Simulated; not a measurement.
**Molecular dynamics of FH7OSi**

The input (input.yaml):

```yaml
crystal:
  periodic: [false, false, false]
  atoms:
    - { symbol: Si, position_ang: [-1.0566, 0.3313, 0.404] }
    - { symbol: H, position_ang: [-0.1294, -1.2941, 0.5543] }
    - { symbol: H, position_ang: [-1.7812, -0.4227, -0.6231] }
    - { symbol: H, position_ang: [-1.639, 1.6855, 0.1772] }
    - { symbol: H, position_ang: [-0.7836, 0.3921, 1.8344] }
    - { symbol: H, position_ang: [1.4901, -0.0764, -0.4474] }
    - { symbol: O, position_ang: [0.7111, 0.9278, -0.4797] }
    - { symbol: H, position_ang: [0.7857, -1.4661, 0.2495] }
    - { symbol: F, position_ang: [1.8499, -1.2103, -0.2711] }
    - { symbol: H, position_ang: [0.5531, 1.1329, -1.3982] }
magnetization:
  spin_polarized: true
basis:
  gaussian: { orbitals: "6-31G" }
hamiltonian:
  xc: pbe0
  dispersion: d4
md:
  timestep: 0.5
  n_steps: 150
  ensemble: nve
  temperature: 100.0
  initial_velocities: maxwell_boltzmann
  seed: 337736
```

Launched with:

```bash
$ dft run input.yaml --threads 1 --pin off --max-ram 2048MiB --backend cpu --events-out ev --progress --plain --runs-dir out
```

It starts from a rough guess of a transition structure, not a stationary point.

Output, in part (step lines, the closing report, with atoms numbered from 0):

```
md step     0: t =     0.00 fs  T =   100.0 K  F+E_penalty+E_count = -12742.18713298 eV  E_kin = 0.103408 eV  conserved = -12742.08372499 eV  (25 SCF iters)
md step     1: t =     0.50 fs  T =   102.0 K  F+E_penalty+E_count = -12742.18910732 eV  E_kin = 0.105430 eV  conserved = -12742.08367685 eV  (24 SCF iters)
md step     2: t =     1.00 fs  T =   122.9 K  F+E_penalty+E_count = -12742.21095700 eV  E_kin = 0.127076 eV  conserved = -12742.08388134 eV  (24 SCF iters)
md step     3: t =     1.50 fs  T =   159.7 K  F+E_penalty+E_count = -12742.24946500 eV  E_kin = 0.165187 eV  conserved = -12742.08427841 eV  (28 SCF iters)
md step     4: t =     2.00 fs  T =   206.6 K  F+E_penalty+E_count = -12742.29840623 eV  E_kin = 0.213665 eV  conserved = -12742.08474114 eV  (27 SCF iters)
md step     5: t =     2.50 fs  T =   256.7 K  F+E_penalty+E_count = -12742.35055288 eV  E_kin = 0.265453 eV  conserved = -12742.08510026 eV  (28 SCF iters)
md step     6: t =     3.00 fs  T =   304.3 K  F+E_penalty+E_count = -12742.40003455 eV  E_kin = 0.314692 eV  conserved = -12742.08534273 eV  (27 SCF iters)
md step     7: t =     3.50 fs  T =   345.2 K  F+E_penalty+E_count = -12742.44265042 eV  E_kin = 0.356969 eV  conserved = -12742.08568136 eV  (27 SCF iters)
[... lines left out ...]
Total energy: -12743.24968992 eV, -468.3057884197 hartree
Atom 0 at    -1.183043     0.719862     0.271668 Å, force    -0.997052     0.813452     0.383145 eV/Å
Atom 1 at     0.077355    -5.932082     2.985156 Å, force    -0.145547    -0.400329     0.341202 eV/Å
Atom 2 at    -1.847630    -0.471165    -0.276402 Å, force    -0.358149    -0.715013     0.304761 eV/Å
Atom 3 at    -1.833224     1.900374    -0.311737 Å, force    -0.817984     0.387174    -0.033570 eV/Å
Atom 4 at    -0.894018     0.980510     1.693635 Å, force    -0.772828    -0.463257     0.955562 eV/Å
Atom 5 at     2.097961    -0.836977    -1.223310 Å, force    -0.462391     0.594275    -1.145254 eV/Å
Atom 6 at     0.319826     0.932584    -0.330505 Å, force     3.919055    -0.147349    -1.618648 eV/Å
Atom 7 at     0.270365    -5.396682     2.529195 Å, force     0.145982     0.401135    -0.341726 eV/Å
Atom 8 at     2.335092    -1.312250    -0.468706 Å, force     0.287924    -0.420841     1.109102 eV/Å
Atom 9 at     1.213455     0.726645    -0.006418 Å, force    -0.799011    -0.049246     0.045427 eV/Å
Dipole moment:    -0.094403    -0.029675    -0.019802 e Å
```

The steps, from the saved trajectory:

| time (fs) | T (K) | potential energy less start (eV) | conserved less start (meV/atom) |
| --- | --- | --- | --- |
| 0.0 | 100 | 0.000 | 0.00 |
| 2.5 | 257 | -0.163 | -0.14 |
| 5.0 | 397 | -0.309 | -0.18 |
| 7.5 | 601 | -0.520 | -0.19 |
| 10.0 | 865 | -0.792 | -0.11 |
| 12.5 | 1126 | -1.063 | -0.28 |
| 15.0 | 1166 | -1.101 | 0.15 |
| 17.5 | 1387 | -1.334 | -0.32 |
| 20.0 | 1317 | -1.259 | -0.06 |
| 22.5 | 1419 | -1.366 | -0.26 |
| 25.0 | 1495 | -1.446 | -0.37 |
| 27.5 | 1552 | -1.503 | -0.13 |
| 30.0 | 1613 | -1.568 | -0.32 |
| 32.5 | 1791 | -1.755 | -0.64 |
| 35.0 | 1607 | -1.557 | 0.07 |
| 37.5 | 1671 | -1.630 | -0.56 |
| 40.0 | 1529 | -1.482 | -0.45 |
| 42.5 | 1482 | -1.430 | -0.09 |
| 45.0 | 1507 | -1.458 | -0.39 |
| 47.5 | 1566 | -1.523 | -0.73 |
| 50.0 | 1239 | -1.177 | 0.09 |
| 52.5 | 1342 | -1.290 | -0.61 |
| 55.0 | 1231 | -1.173 | -0.37 |
| 57.5 | 1230 | -1.169 | -0.12 |
| 60.0 | 1353 | -1.301 | -0.44 |
| 62.5 | 1580 | -1.538 | -0.72 |
| 65.0 | 1404 | -1.347 | 0.06 |
| 67.5 | 1417 | -1.368 | -0.60 |
| 70.0 | 1202 | -1.144 | -0.45 |
| 72.5 | 1003 | -0.934 | -0.05 |
| 75.0 | 1121 | -1.063 | -0.70 |

The run went to its last step. The conserved energy stayed within 0.75 meV per atom of its start (net change -0.7 meV per atom), so the integration is sound. The system heated up, since it started high on the potential surface and ran downhill. A run of 0.075 ps of so small a system gives no equilibrium averages. The orbitals stay closed-shell, which can raise the energy where a bond breaks towards radicals; this wasn't checked here. Limits of this set-up: no polarisation functions.

The step under study would form Si1–O7, H6–F9, H2–H8 and break Si1–H2, H6–O7, H8–F9. These pairs go: Si1–O7 2.06 → 1.63 Å, H6–F9 1.20 → 0.92 Å, H2–H8 0.98 → 0.73 Å, Si1–H2 1.88 → 7.29 Å, H6–O7 1.27 → 2.66 Å, H8–F9 1.21 → 5.47 Å. In the last frame they stand as after the step (other bonds may differ from the relaxed reactants and products). It ends as FH + H2 + H4OSi. Pairs count as bonded within 1.25 times the sum of covalent radii (0.12 Å more for H–H).

Last frame:

```xyz
10
Properties=species:S:1:pos:R:3
Si -1.183 0.720 0.272
H 0.077 -5.932 2.985
H -1.848 -0.471 -0.276
H -1.833 1.900 -0.312
H -0.894 0.981 1.694
H 2.098 -0.837 -1.223
O 0.320 0.933 -0.331
H 0.270 -5.397 2.529
F 2.335 -1.312 -0.469
H 1.214 0.727 -0.006
```

Time of the run: 6.7 min on 1 thread of Arm Neoverse V1, with other jobs on the host, peak memory 0.13 GiB.
